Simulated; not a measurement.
Rock-salt EuN was calculated with PBEsol (PAW).

Settings: plane-wave cutoff 520 eV, 12×12×12 k mesh, Fermi–Dirac smearing 0.01 eV, spin-polarised with parallel moments, scalar-relativistic PAW data made under PBE.

Cell (measured lattice):

```xyz
2
Lattice="0.0000 2.5085 2.5085 2.5085 0.0000 2.5085 2.5085 2.5085 0.0000" Properties=species:S:1:pos:R:3 pbc="T T T"
Eu     0.0000     0.0000     0.0000
N      2.5085     2.5085     2.5085
```
Starting moments (μB, in the order of the record's atoms Eu N): 7.0 0.0.

Q: What does this level give for the magnetic moment (largest site, within a sphere)?

A: 
- magnetic moment (largest site, within a sphere): 6.14 μB

The run finds no gap.

Note: the magnetic order was assumed, not searched for or taken from measurement; the 4f shell is treated without U or exact exchange, so its levels and filling can be wrong; cell and atoms aren't relaxed at this level (pressure -3.8 GPa).

Moments are spin moments.

Spin–orbit coupling is not included.
